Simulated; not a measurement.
A made-up structure of C₃H₃O (charge +1), singlet:

| atom | x (Å) | y (Å) | z (Å) |
| --- | --- | --- | --- |
| C1 | -1.6154 | -1.4626 | -0.0370 |
| C2 | -0.6008 | -0.6506 | 0.2798 |
| O3 | 0.5095 | 0.1863 | 0.7688 |
| C4 | 1.2119 | 1.1153 | -0.0221 |
| H5 | -2.5243 | -2.1791 | -0.3505 |
| H6 | 0.9201 | 1.2756 | -1.1973 |
| H7 | 2.0990 | 1.7151 | 0.5582 |

It is relaxed with PBE-D4/def2-SVP and then PBE0-D4/def2-TZVP. Atoms count as bonded within 1.22 times the sum of their covalent radii (H–H: 0.88 Å). The end point is not checked to be a true minimum.

(1) Does its bonding change? (A judgement: the text doesn't fix the answer.)

Answers

(1) The calculation gives: No: no bond forms or breaks.

Where it ends: The first stage lowers the energy by 1.92 eV in 6 steps. It ends as C₃H₃O ([CH][C][O][CH2]), total charge +1:
```
7
angstrom
C -1.4425 -1.3059 -0.0334
C -0.5365 -0.5810 0.2495
O 0.4549 0.1662 0.6861
C 1.0821 0.9958 -0.0198
H -2.2542 -1.9461 -0.3119
H 0.8222 1.1396 -1.0692
H 1.8739 1.5314 0.4988
```

Labels in which every atom is bracketed show which atoms are joined, not bond orders.

For scale, one of the runs: PBE0-D4/def2-TZVP relaxation, 142 basis functions, launched by `dft run in.yaml --threads 2 --pin off --events-out ev --progress --plain --max-ram 4352MiB`. Hardware: 2 CPU threads of an Arm Neoverse V2, shared host. Wall time about 15 s.
